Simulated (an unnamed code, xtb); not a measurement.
Species: SO2 (charge 0, triplet). This is an excited triplet: at this geometry the singlet lies 2.83 eV lower at wB97M-V/def2-TZVPD. SMILES: [O][S]=O

Atoms: S1, O2, O3. Bonds: S1-O2, S1-O3.

Optimised bond lengths (Å) and angles (degrees) at several levels: GFN1-xTB with xtb; GFN2-xTB with xtb; SVWN5/def2-TZVP with the unnamed code; r2SCAN/def2-TZVP with the unnamed code; PBE0/def2-TZVP with the unnamed code.

```tsv
coordinate	GFN1-xTB	GFN2-xTB	SVWN5/def2-TZVP	r2SCAN/def2-TZVP	PBE0/def2-TZVP
S1-O2	1.474	1.489	1.497	1.498	1.487
O2-S1-O3	124.3	119.6	127.3	126.9	126.3
```
